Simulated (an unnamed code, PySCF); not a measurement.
Pair of molecules: HCl (SMILES Cl) (first 2 atoms) with H2S (SMILES S); geometry from B3LYP-D3(BJ)/def2-TZVP, rigid monomers moved along the line of their centres of mass till H2···S3 is 2.75 Å.
(charge 0, multiplicity 1):
```xyz
5

Cl    -0.235     0.316    -0.702
H     -0.512     0.486     0.557
S     -0.966     0.639     3.260
H      0.328     0.404     3.535
H     -1.281    -0.666     3.323
```

Interaction energies are E(AB) − E(A) − E(B) at the monomers' geometry in the complex; basis-set methods are counterpoise corrected.

Cores are frozen in the correlated methods. CBS: X⁻³ extrapolation of the correlation energy, Hartree–Fock from the larger set.

Run with the unnamed code with Gaussian orbitals; PySCF for the dispersion terms. Each number belongs to the level named beside it.

PBE/def2-TZVPPD gives -14.1 kJ/mol for the interaction energy.

### Question
Where do these levels fall relative to PBE: PBE-D3(BJ)/def2-TZVPPD, r2SCAN/def2-TZVPPD, PBE0/def2-TZVPPD, wB97M-V/def2-TZVPPD, MP2/CBS(aug-cc-pV(T+d)Z, aug-cc-pV(Q+d)Z), MP2/CBS(aug-cc-pV(T+d)Z, aug-cc-pV(Q+d)Z) + ΔCCSD(T)/aug-cc-pV(T+d)Z.

### Answer
PBE-D3(BJ)/def2-TZVPPD -2.6; r2SCAN/def2-TZVPPD 0.6; PBE0/def2-TZVPPD 1.1; wB97M-V/def2-TZVPPD 1.2; MP2/CBS(aug-cc-pV(T+d)Z, aug-cc-pV(Q+d)Z) -0.2; MP2/CBS(aug-cc-pV(T+d)Z, aug-cc-pV(Q+d)Z) + ΔCCSD(T)/aug-cc-pV(T+d)Z 1.0 kJ/mol. 4 of 6 lie above PBE; the widest gap is to PBE-D3(BJ)/def2-TZVPPD.
